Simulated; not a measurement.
```yaml
crystal:
  periodic: [false, false, false]
  atoms:
    - {symbol: C, position_ang: [0.178016, -0.140980, -0.326457]}
    - {symbol: C, position_ang: [-0.207684, 0.164474, 0.326457]}
    - {symbol: H, position_ang: [0.039577, 0.678614, 0.625986]}
    - {symbol: H, position_ang: [-0.033923, -0.678610, -0.625996]}
    - {symbol: H, position_ang: [-0.695798, -0.154439, 0.685803]}
    - {symbol: H, position_ang: [0.811770, 0.154439, -0.685793]}
basis:
  gaussian: {orbitals: def2-SVPD}
total_charge: -1
magnetization: {spin_polarized: true, initial_magnetization: 1}
hamiltonian: {xc: {name: B3LYP5}}
scf: {lower_state_search: full}
```

```sh
$ dft run in.yaml --threads 4 --pin off --events-out ev --progress --plain --max-ram 3916MiB
```

Output, abridged:

```
Functional definition: B3LYP5
594 factors; their error is unknown
mean field evaluation 1: about -2056.7964 eV, gradient 6.6e1 eV
mean field evaluation 2: about -1948.6524 eV, gradient 1.4e2 eV
mean field evaluation 4: about -2079.3834 eV, gradient 1.0e0 eV
mean field evaluation 8: about -2079.3967 eV, gradient 5.6e-2 eV
mean field evaluation 16: about -2079.3868 eV, gradient 4.4e-3 eV
mean field evaluation 32: about -2079.3121 eV, gradient 1.5e0 eV
mean field evaluation 64: about -1911.9457 eV, gradient 1.9e2 eV
mean field evaluation 96: about -2078.6299 eV, gradient 1.2e1 eV
mean field evaluation 128: about -2079.3868 eV, gradient 1.0e-2 eV
mean field evaluation 160: about -2039.2695 eV, gradient 8.6e1 eV
mean field evaluation 192: about -2079.3868 eV, gradient 1.3e-2 eV
a density is far from that of the atoms, so the factors are made again for it
754 factors; integrals over basis functions are off by at most 7.6e-5 eV
mean field -2079.38686252 eV, -76.4160577386 hartree, gradient 1.5e-5 eV, S^2 0.750048; 0 other end points of the search recorded, 0 dependent functions left out
reference -2079.38704296 eV, -76.4160643696 hartree; 9, 8 occupied and 63, 64 virtual orbitals, 754 factors
Total energy: -2079.38704296 eV, -76.4160643696 hartree
```

In this input the geometry is squeezed to about two thirds of its size. Self-consistency was reached. The result belongs to that input, not to the species as meant.

Timing: the calculation behind this (6 atoms in its input) needed 2 s (wall time) on 4 threads of Intel Xeon 6975P-C. The host was shared, and the program was a development build.
